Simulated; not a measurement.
Reaction (isomerisation): `C/C=C1\CS1` → `C#CCCS`

Program: an electronic-structure code. Geometries: PBE0-D4/def2-TZVP. ΔE: electronic, gas phase. CCSD(T)/CBS adds triple-zeta CCSD(T) − MP2 to the extrapolated MP2 energy (def2 sets, frozen cores). DFT in def2-TZVPP. One conformer a species, not always the lowest.

```csv
species,r2SCAN0 energy (Eh)
`C/C=C1\CS1`,-554.10254
`C#CCCS`,-554.07915
```

(1) Work out ΔE.

Largest T1 diagnostic among the species: 0.012.

Answers

(1) ΔE = (-554.07915) − (-554.10254) = 0.02339 Eh = +14.7 kcal/mol. CCSD(T)/CBS gives +8.7 kcal/mol.

In def2-TZVPP, CCSD(T) changes the Hartree–Fock value by +4.8 kcal/mol (the triples alone add +1.1 kcal/mol) and MP2 changes it by +5.4 kcal/mol. From BLYP to BHLYP (50 % exact exchange), in def2-TZVPP and without D4, ΔE moves by −2.2 kcal/mol. Leaving LDA and LC-ωPBE aside and taking each functional with its dispersion term where it has one, the values, not all of them listed here, spread over 7.4 kcal/mol, from BHLYP-D4 to PBE-D4. LDA lies +1.7 kcal/mol from PBE without D4.

Wall times of runs on species here (11 atoms): PBE-D4/def2-TZVPP single point (2 runs), 2.3 to 3.5 s each; PBE0-D4/def2-TZVP vibrational analysis (2 runs), 2.4 min each. They ran on 4 threads of Arm Neoverse V1 (where recorded). Some hosts were shared, so the times are rough. The program was a development build.
